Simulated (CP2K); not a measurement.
**CH4S2 (methyl hydrodisulfide): a chain of runs**

We compute a series of 8 runs (BLYP/def2-TZVP, UBLYP/def2-TZVP) of CH4S2. The setting varied is the vacuum round the molecule. 

Program for the calculation: CP2K 2026.2.

6 further runs of the same task are left out: 6 set aside as unsound or not needed.

## 1. The molecule

CH4S2 has 7 atoms, charge 0, and is taken as a singlet. SMILES: `CSS`. The coordinates come from a PBE0-D4/def2-TZVP relaxation. This is one conformer, not always the lowest.

Bond lengths: C1–S2 1.802 Å, S2–S3 2.037 Å, C1–H4 1.090 Å, C1–H5 1.089 Å, C1–H6 1.093 Å, S3–H7 1.349 Å. Angles: C1–S2–S3 103.0°, S2–C1–H4 111.1°, S2–C1–H5 110.8°, S2–C1–H6 106.0°, S2–S3–H7 99.3°, H4–C1–H5 110.4°, H4–C1–H6 109.2°, H5–C1–H6 109.3°.

## 2. Energy and gradient at BLYP/def2-TZVP (run 1)

Contents of job.inp:

```
&GLOBAL
   PROJECT_NAME job
   RUN_TYPE ENERGY_FORCE
   PRINT_LEVEL MEDIUM
&END

&FORCE_EVAL
   METHOD Quickstep
   &DFT
      BASIS_SET_FILE_NAME ./def2_tzvp.basis
      POTENTIAL_FILE_NAME POTENTIAL
      &QS
         METHOD GAPW
         EPS_DEFAULT 1.0E-10
      &END
      &MGRID
         CUTOFF 280
         REL_CUTOFF 50
         NGRIDS 4
      &END
      &POISSON
         PERIODIC NONE
         POISSON_SOLVER MULTIPOLE
      &END
      &SCF
         SCF_GUESS ATOMIC
         EPS_SCF 1.0E-06
         MAX_SCF 100
         ADDED_MOS 3
         &DIAGONALIZATION
            ALGORITHM STANDARD
         &END
         &MIXING
            METHOD BROYDEN_MIXING
            ALPHA 0.4
            NBUFFER 4
         &END
      &END
      &XC
         &XC_FUNCTIONAL BLYP
         &END
      &END
      &PRINT
         &MOMENTS
            PERIODIC F
            REFERENCE COM
            MAX_MOMENT 1
         &END
         &MO ON
            ENERGIES T
            OCCUPATION_NUMBERS T
            NDIGITS 6
            &EACH
               QS_SCF 0
            &END
            ADD_LAST NUMERIC
         &END
         &HIRSHFELD OFF
         &END
      &END
   &END
   &SUBSYS
      &CELL
         ABC 9.5 9.1 8.2
         PERIODIC NONE
      &END
      &COORD
         C      3.804100     5.488000     3.842250
         S      4.972500     5.270400     5.197350
         S      6.500700     4.244900     4.324550
         H      3.391300     4.531400     3.522650
         H      4.276500     5.996300     3.002650
         H      2.999300     6.113200     4.236550
         H      6.049400     2.986800     4.505350
      &END
      &KIND C
         BASIS_SET def2-TZVP
         POTENTIAL ALL
      &END
      &KIND S
         BASIS_SET def2-TZVP
         POTENTIAL ALL
      &END
      &KIND H
         BASIS_SET def2-TZVP
         POTENTIAL ALL
      &END
   &END
   &PRINT
      &FORCES ON
      &END
   &END
&END
```

Command:

```sh
OMP_NUM_THREADS=2 cp2k.psmp -i job.inp > job.out 2>&1
```

Log:

```text
CP2K| version string:                                       CP2K version 2026.2
[...]
 GLOBAL| Method name                                                        CP2K
[...]
 GLOBAL| Run type                                                   ENERGY_FORCE
[...]
 DFT| Spin restricted Kohn-Sham (RKS) calculation                            RKS
 DFT| Multiplicity                                                             1
[...]
 DFT| Charge                                                                   0
[...]
 FUNCTIONAL| BECKE88:
 FUNCTIONAL| LYP:
 QS| Method:                                                                GAPW
[...]
 QS| Density cutoff [a.u.]:                                                140.0
[...]
 QS| Relative density cutoff [a.u.]:                                        25.0
[...]
                             - Atoms:                                          7
[...]
                             - Spherical basis functions:                    129
[...]
 Number of electrons:                                                         42
[...]
     1 NoMix/Diag. 0.40E+00    0.7     0.24847692      -837.2369903349 -8.37E+02
[...]
    37 Broy./Diag. 0.40E+00    0.7     0.00000097      -836.9094766731  2.63E-07
  *** SCF run converged in    37 steps ***
[...]
  Overlap energy of the core charge distribution:               0.00000288216492
  Self energy of the core charge distribution:               -378.64162671220885
  Core Hamiltonian energy:                                   -461.84700585366562
  Hartree energy:                                              94.57473500814139
  Exchange-correlation energy:                                -11.44599064932290
[...]
 ENERGY| Total FORCE_EVAL ( QS ) energy [hartree]           -836.909476064815067
[...]
```

Wall time 27 s (2 threads of Intel Xeon Platinum 8488C (Sapphire Rapids), shared host); peak memory 0.7 GiB.

## 3. The doublet cation: energy and forces at UBLYP/def2-TZVP (run 2)

Contents of calc.inp:

```
&FORCE_EVAL
    METHOD QUICKSTEP
    &DFT
        BASIS_SET_FILE_NAME ./def2_tzvp.basis
        POTENTIAL_FILE_NAME POTENTIAL
        CHARGE 1
        MULTIPLICITY 2
        UKS T
        &QS
            METHOD GAPW
            EPS_DEFAULT 1.0E-10
        &END QS
        &MGRID
            CUTOFF 280
            REL_CUTOFF 50
            NGRIDS 4
        &END MGRID
        # no periodic images
        &POISSON
            PERIODIC NONE
            POISSON_SOLVER MULTIPOLE
        &END POISSON
        &SCF
            SCF_GUESS ATOMIC
            EPS_SCF 1.0E-06
            MAX_SCF 30
            &OT
                MINIMIZER DIIS
                PRECONDITIONER FULL_ALL
            &END OT
            &OUTER_SCF
                EPS_SCF 1.0E-06
                MAX_SCF 10
            &END OUTER_SCF
        &END SCF
        &XC
            &XC_FUNCTIONAL BLYP
            &END XC_FUNCTIONAL
        &END XC
        # extra output
        &PRINT
            &MOMENTS
                PERIODIC F
                REFERENCE COM
                MAX_MOMENT 1
            &END MOMENTS
            &MO_CUBES
                NLUMO 1
                NHOMO -1
                WRITE_CUBE F
            &END MO_CUBES
            &HIRSHFELD OFF
            &END HIRSHFELD
        &END PRINT
    &END DFT
    &SUBSYS
        &CELL
            ABC 9.5 9.1 8.2
            PERIODIC NONE
        &END CELL
        &COORD
            C      3.804100     5.488000     3.842250
            S      4.972500     5.270400     5.197350
            S      6.500700     4.244900     4.324550
            H      3.391300     4.531400     3.522650
            H      4.276500     5.996300     3.002650
            H      2.999300     6.113200     4.236550
            H      6.049400     2.986800     4.505350
        &END COORD
        &KIND C
            BASIS_SET def2-TZVP
            POTENTIAL ALL
        &END KIND
        &KIND S
            BASIS_SET def2-TZVP
            POTENTIAL ALL
        &END KIND
        &KIND H
            BASIS_SET def2-TZVP
            POTENTIAL ALL
        &END KIND
    &END SUBSYS
    # extra output
    &PRINT
        &FORCES ON
        &END FORCES
    &END PRINT
&END FORCE_EVAL

&GLOBAL
    PROJECT_NAME calc
    RUN_TYPE ENERGY_FORCE
    PRINT_LEVEL MEDIUM
&END GLOBAL
```

Command:

```sh
OMP_NUM_THREADS=2 cp2k.psmp calc.inp > calc.out
```

Log:

```text
CP2K| version string:                                       CP2K version 2026.2
[...]
 GLOBAL| Method name                                                        CP2K
[...]
 GLOBAL| Run type                                                   ENERGY_FORCE
[...]
 DFT| Spin unrestricted (spin-polarized) Kohn-Sham calculation               UKS
 DFT| Multiplicity                                                             2
[...]
 DFT| Charge                                                                   1
[...]
 FUNCTIONAL| BECKE88:
 FUNCTIONAL| LYP:
 QS| Method:                                                                GAPW
[...]
 QS| Density cutoff [a.u.]:                                                140.0
[...]
 QS| Relative density cutoff [a.u.]:                                        25.0
[...]
                             - Atoms:                                          7
[...]
                             - Spherical basis functions:                    129
[...]
 Number of electrons:                                                         21
[...]
     1 OT DIIS     0.15E+00    1.1     0.13387403      -814.0798393750 -8.14E+02
[...]
    13 OT DIIS     0.15E+00    1.0     0.00000079      -836.5843979559 -3.92E-09
  *** SCF run converged in    13 steps ***
[...]
  Overlap energy of the core charge distribution:               0.00000288216492
  Self energy of the core charge distribution:               -378.64162671220885
  Core Hamiltonian energy:                                   -462.15074023198190
  Hartree energy:                                              94.91355016342521
  Exchange-correlation energy:                                -11.14370819645899
[...]
 HOMO - LUMO gap [eV] :    0.188606
[...]
 ENERGY| Total FORCE_EVAL ( QS ) energy [hartree]           -836.584397956598195
[...]
```

Run time: 50 s. Hardware: 2 threads of Intel Xeon Platinum 8488C (Sapphire Rapids), shared host; peak memory 0.64 GiB.

## 4. Energy and forces at BLYP/def2-TZVP (run 3)

Contents of calc.inp:

```
&GLOBAL
  PROJECT_NAME calc
  RUN_TYPE ENERGY_FORCE
  PRINT_LEVEL MEDIUM
&END GLOBAL
&FORCE_EVAL
  METHOD QS
  &DFT
    BASIS_SET_FILE_NAME ./def2_tzvp.basis
    POTENTIAL_FILE_NAME POTENTIAL
    &QS
      METHOD GAPW
      EPS_DEFAULT 1.0E-10
    &END QS
    ! real-space grids
    &MGRID
      CUTOFF 280
      REL_CUTOFF 50
      NGRIDS 4
    &END MGRID
    &POISSON
      PERIODIC NONE
      POISSON_SOLVER MULTIPOLE
    &END POISSON
    ! SCF settings
    &SCF
      SCF_GUESS ATOMIC
      EPS_SCF 1.0E-06
      MAX_SCF 100
      ADDED_MOS 3
      &DIAGONALIZATION
        ALGORITHM STANDARD
      &END DIAGONALIZATION
      &MIXING
        METHOD BROYDEN_MIXING
        ALPHA 0.4
        NBUFFER 4
      &END MIXING
    &END SCF
    &XC
      &XC_FUNCTIONAL BLYP
      &END XC_FUNCTIONAL
    &END XC
    ! extra output
    &PRINT
      &MOMENTS
        PERIODIC F
        REFERENCE COM
        MAX_MOMENT 1
      &END MOMENTS
      &MO ON
        ENERGIES T
        OCCUPATION_NUMBERS T
        NDIGITS 6
        &EACH
          QS_SCF 0
        &END EACH
        ADD_LAST NUMERIC
      &END MO
      &HIRSHFELD OFF
      &END HIRSHFELD
    &END PRINT
  &END DFT
  &SUBSYS
    ! vacuum box
    &CELL
      ABC 10.5 10.1 9.2
      PERIODIC NONE
    &END CELL
    &COORD
      C      4.304100     5.988000     4.342250
      S      5.472500     5.770400     5.697350
      S      7.000700     4.744900     4.824550
      H      3.891300     5.031400     4.022650
      H      4.776500     6.496300     3.502650
      H      3.499300     6.613200     4.736550
      H      6.549400     3.486800     5.005350
    &END COORD
    &KIND C
      BASIS_SET def2-TZVP
      POTENTIAL ALL
    &END KIND
    &KIND S
      BASIS_SET def2-TZVP
      POTENTIAL ALL
    &END KIND
    &KIND H
      BASIS_SET def2-TZVP
      POTENTIAL ALL
    &END KIND
  &END SUBSYS
  ! extra output
  &PRINT
    &FORCES ON
    &END FORCES
  &END PRINT
&END FORCE_EVAL
```

Command:

```sh
OMP_NUM_THREADS=2 cp2k.psmp -i calc.inp -o calc.out
```

Log:

```text
CP2K| version string:                                       CP2K version 2026.2
[...]
 GLOBAL| Method name                                                        CP2K
[...]
 GLOBAL| Run type                                                   ENERGY_FORCE
[...]
 DFT| Spin restricted Kohn-Sham (RKS) calculation                            RKS
 DFT| Multiplicity                                                             1
[...]
 DFT| Charge                                                                   0
[...]
 FUNCTIONAL| BECKE88:
 FUNCTIONAL| LYP:
 QS| Method:                                                                GAPW
[...]
 QS| Density cutoff [a.u.]:                                                140.0
[...]
 QS| Relative density cutoff [a.u.]:                                        25.0
[...]
                             - Atoms:                                          7
[...]
                             - Spherical basis functions:                    129
[...]
 Number of electrons:                                                         42
[...]
     1 NoMix/Diag. 0.40E+00    0.6     0.24837946      -837.2371276683 -8.37E+02
[...]
    37 Broy./Diag. 0.40E+00    0.9     0.00000097      -836.9094363124  1.49E-07
  *** SCF run converged in    37 steps ***
[...]
  Overlap energy of the core charge distribution:               0.00000288216492
  Self energy of the core charge distribution:               -378.64162671220885
  Core Hamiltonian energy:                                   -461.84710294960757
  Hartree energy:                                              94.57486436641673
  Exchange-correlation energy:                                -11.44593744389169
[...]
 ENERGY| Total FORCE_EVAL ( QS ) energy [hartree]           -836.909436182151126
[...]
```

Wall time 35 s (2 threads of Intel Xeon Platinum 8488C (Sapphire Rapids), shared host); peak memory 0.87 GiB.

Runs 4 to 7 aren't shown in full; the table further down has their settings and results.

## 5. The doublet cation: energy and forces at UBLYP/def2-TZVP (run 8)

Contents of qs.inp:

```
&GLOBAL
  PROJECT qs
  RUN_TYPE ENERGY_FORCE
  PRINT_LEVEL MEDIUM
&END GLOBAL
&FORCE_EVAL
  METHOD QUICKSTEP
  &DFT
    BASIS_SET_FILE_NAME ./def2_tzvp.basis
    POTENTIAL_FILE_NAME POTENTIAL
    CHARGE 1
    MULTIPLICITY 2
    UNRESTRICTED_KOHN_SHAM T
    &QS
      METHOD GAPW
      EPS_DEFAULT 1.0E-10
    &END QS
    &MGRID
      CUTOFF 280
      REL_CUTOFF 50
      NGRIDS 4
    &END MGRID
    &POISSON
      PERIODIC NONE
      POISSON_SOLVER MULTIPOLE
    &END POISSON
    &SCF
      SCF_GUESS ATOMIC
      EPS_SCF 1.0E-06
      MAX_SCF 30
      &OT
        MINIMIZER DIIS
        PRECONDITIONER FULL_ALL
      &END OT
      &OUTER_SCF
        EPS_SCF 1.0E-06
        MAX_SCF 10
      &END OUTER_SCF
    &END SCF
    &XC
      &XC_FUNCTIONAL BLYP
      &END XC_FUNCTIONAL
    &END XC
    &PRINT
      &MOMENTS
        PERIODIC F
        REFERENCE COM
        MAX_MOMENT 1
      &END MOMENTS
      &MO_CUBES
        NLUMO 1
        NHOMO -1
        WRITE_CUBE F
      &END MO_CUBES
      &HIRSHFELD OFF
      &END HIRSHFELD
    &END PRINT
  &END DFT
  &SUBSYS
    &CELL
      ABC 15.5 15.1 14.2
      PERIODIC NONE
    &END CELL
    &COORD
      C      6.804100     8.488000     6.842250
      S      7.972500     8.270400     8.197350
      S      9.500700     7.244900     7.324550
      H      6.391300     7.531400     6.522650
      H      7.276500     8.996300     6.002650
      H      5.999300     9.113200     7.236550
      H      9.049400     5.986800     7.505350
    &END COORD
    &KIND C
      BASIS_SET def2-TZVP
      POTENTIAL ALL
    &END KIND
    &KIND S
      BASIS_SET def2-TZVP
      POTENTIAL ALL
    &END KIND
    &KIND H
      BASIS_SET def2-TZVP
      POTENTIAL ALL
    &END KIND
  &END SUBSYS
  &PRINT
    &FORCES ON
    &END FORCES
  &END PRINT
&END FORCE_EVAL
```

Command:

```sh
OMP_NUM_THREADS=2 cp2k.psmp -i qs.inp -o qs.out
```

Log:

```text
CP2K| version string:                                       CP2K version 2026.2
[...]
 GLOBAL| Method name                                                        CP2K
[...]
 GLOBAL| Run type                                                   ENERGY_FORCE
[...]
 DFT| Spin unrestricted (spin-polarized) Kohn-Sham calculation               UKS
 DFT| Multiplicity                                                             2
[...]
 DFT| Charge                                                                   1
[...]
 FUNCTIONAL| BECKE88:
 FUNCTIONAL| LYP:
 QS| Method:                                                                GAPW
[...]
 QS| Density cutoff [a.u.]:                                                140.0
[...]
 QS| Relative density cutoff [a.u.]:                                        25.0
[...]
                             - Atoms:                                          7
[...]
                             - Spherical basis functions:                    129
[...]
 Number of electrons:                                                         21
[...]
     1 OT DIIS     0.15E+00    6.8     0.13387029      -814.0795279807 -8.14E+02
[...]
    13 OT DIIS     0.15E+00    6.4     0.00000100      -836.5837207010 -6.52E-09
  *** SCF run converged in    13 steps ***
[...]
  Overlap energy of the core charge distribution:               0.00000288216492
  Self energy of the core charge distribution:               -378.64162671220885
  Core Hamiltonian energy:                                   -462.14808879131385
  Hartree energy:                                              94.91203560342022
  Exchange-correlation energy:                                -11.14465894421910
[...]
 HOMO - LUMO gap [eV] :    0.186266
[...]
 ENERGY| Total FORCE_EVAL ( QS ) energy [hartree]           -836.583720702094979
[...]
```

Run time: 4.8 min. Hardware: 2 threads of Intel Xeon Platinum 8488C (Sapphire Rapids), shared host; peak memory 2.1 GiB.

## 6. The series

```csv
run,level,vacuum round the molecule,iteration cap,partner,energy (Eh),HOMO energy (eV),LUMO energy (eV),largest force (eV/Å),wall time
1,BLYP/def2-TZVP,3,100,base,-836.909476,-5.52,-1.34,0.860,27 s
2,UBLYP/def2-TZVP,3,30,cation,-836.584398,-12.31,-12.12,1.310,50 s
3,BLYP/def2-TZVP,3.5,100,base,-836.909436,-5.53,-1.35,0.862,35 s
4,UBLYP/def2-TZVP,3.5,30,cation,-836.584164,-12.32,-12.13,1.319,63 s
5,BLYP/def2-TZVP,4.5,100,base,-836.909375,-5.54,-1.36,0.862,87 s
6,UBLYP/def2-TZVP,4.5,30,cation,-836.583896,-12.32,-12.13,1.318,3.2 min
7,BLYP/def2-TZVP,6,100,base,-836.909338,-5.54,-1.36,0.866,3.2 min
8,UBLYP/def2-TZVP,6,30,cation,-836.583721,-12.32,-12.13,1.322,4.8 min
```

Convergence of the total energy of singlet CH4S2 with the vacuum round the molecule, against the last point:

```csv
vacuum round the molecule,from the last (mEh),wall time
3 Å,-0.138,27 s
3.5 Å,-0.098,35 s
4.5 Å,-0.037,87 s
6 Å,+0.000,3.2 min
```

Convergence of the dipole moment of singlet CH4S2 with the vacuum round the molecule, against the last point:

```csv
vacuum round the molecule,from the last (D),wall time
3 Å,+0.0794,27 s
3.5 Å,+0.0494,35 s
4.5 Å,+0.0187,87 s
6 Å,+0.0000,3.2 min
```

## 7. What came out

| quantity | value |
| --- | --- |
| doublet cation, run 8: total energy | -836.58372 Eh |
| doublet cation, run 8: HOMO energy (highest over α and β) | -12.32 eV |
| doublet cation, run 8: LUMO energy (lowest over α and β) | -12.13 eV |
| doublet cation, run 8: ⟨S²⟩ | 0.753 |
| doublet cation, run 8: largest force on an atom | 1.322 eV/Å |
| vertical ionisation energy (to the doublet cation) (run 1, vacuum round the molecule 3) | 8.846 eV |
| vertical ionisation energy (to the doublet cation) (run 3, vacuum round the molecule 3.5) | 8.851 eV |
| vertical ionisation energy (to the doublet cation) (run 5, vacuum round the molecule 4.5) | 8.857 eV |
| vertical ionisation energy (to the doublet cation) (run 7, vacuum round the molecule 6) | 8.861 eV |

What this shows: For the total energy of singlet CH4S2 to stay within 0.1 mEh of the last point, 3.5 Å is the first point of the series from which all later ones do (35 s against 3.2 min). For the dipole moment of singlet CH4S2 to stay within 0.05 D of the last point, 3.5 Å is the first point of the series from which all later ones do (35 s against 3.2 min). All runs together took 16 min, the longest 4.8 min.
